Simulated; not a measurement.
**Zinc-blende AlSb: smallest direct gap on the k points sampled by level of theory**

No measured gap is used here.

PBE-D4 is at its own relaxed cell (29.02 Å³/atom), the other two levels at the measured cell (28.87 Å³/atom).

Task: Put these levels in order of the smallest direct gap on the k points sampled that they give for zinc-blende AlSb, smallest first: PBE-D4, PBEsol+SOC, r²SCAN+SOC.

Result: PBEsol+SOC (1.35 eV), PBE-D4 (1.57 eV), r²SCAN+SOC (2.00 eV)

At these levels the smallest gap is indirect and lower: r²SCAN+SOC 1.27, PBE-D4 1.22, PBEsol+SOC 0.91 eV. Computed values are for a static lattice. Levels without +SOC have no spin–orbit coupling; where heavier elements are present it shifts gaps, mostly down, and can invert bands.  Values are at the measured cell; PBE-D4 at the level's own equilibrium cell. Cutoffs differ between the levels. The program's density-functional and Hartree–Fock values are scalar-relativistic unless marked +SOC, with PAW data made under PBE.
